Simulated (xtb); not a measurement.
The xtb input:
```
$ xtb mol.xyz --gfn 0 --chrg 3 --uhf 0 --json

# file mol.xyz
7

C     -0.01927668     0.75112854     0.00090995
O     -0.01945091    -0.71002909     0.07309383
H     -1.05393514     1.08479565     0.06211764
H      0.89956319    -1.05604335     0.06619891
H      0.52546643     1.12435414     0.86667889
H      0.43988827     1.11244731    -0.91822338
H     -0.53971541    -1.09209225    -0.66698245
```

### Question
This is a single point on protonated methanol with two more electrons taken away (charge +3, closed shell), at a fixed geometry. Such a highly charged small ion is far outside what GFN0-xTB was made for, so the results show what the method returns, not reliable properties of the ion. What does this run give for the total energy, HOMO-LUMO gap?

### Answer

| Quantity | Value |
|---|---|
| total energy | -1.7242 Eh |
| HOMO-LUMO gap | 1.99 eV |
